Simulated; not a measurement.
fcc Rh

All values below come from PBE (PAW).

Run with plane-wave cutoff 500 eV, 14×10×1 k mesh (along the axes of the cell as run), Fermi–Dirac smearing 0.1 eV, scalar-relativistic PAW data made under PBE.

Cell: relaxed at this level.

| Quantity | Value |
|---|---|
| surface energy of the (310) face | 2.56 J/m² |
| work function of the (310) face | 4.72 eV |

The slab of 20 atoms is relaxed and unreconstructed.

The computed numbers hold no vibrational or temperature effects.

Computing time: about 80 core-minutes (a rough figure).
